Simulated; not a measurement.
We consider 1T (CdI2-type) VS₂, described by r²SCAN (plane waves, PAW).

Settings: plane-wave cutoff 560 eV, 18×18×10 k mesh (along the axes of the cell as run), Fermi–Dirac smearing 0.05 eV, spin-polarised start, scalar-relativistic PAW data made under PBE.

Cell (relaxed at this level):

```xyz
3
Lattice="3.2686 0.0000 0.0000 -1.6343 2.8307 0.0000 0.0000 0.0000 5.9893" Properties=species:S:1:pos:R:3 pbc="T T T"
V      0.0000     0.0000     0.0000
S      0.0000     1.8871     1.4199
S      1.6343     0.9436     4.5694
```

### Question
Give the computed bulk modulus and pressure derivative B′ of the bulk modulus.

### Answer

bulk modulus: 19.3 GPa
pressure derivative B′ of the bulk modulus: 15.6

The run finds no gap.

Note: the magnetic order was assumed, not searched for or taken from measurement; the cell comes from a level without a dispersion term, which matters for the spacing of layers, chains or molecules; the relaxation could not lower the start's symmetry, so the cell can be a saddle point above a distorted one; the bulk modulus comes from volumes at which shape and atoms were relaxed; the cell has widely spaced layers and the level no dispersion term, so their spacing and the moduli can rest on weak binding.

Static lattice: no zero-point or thermal effects.
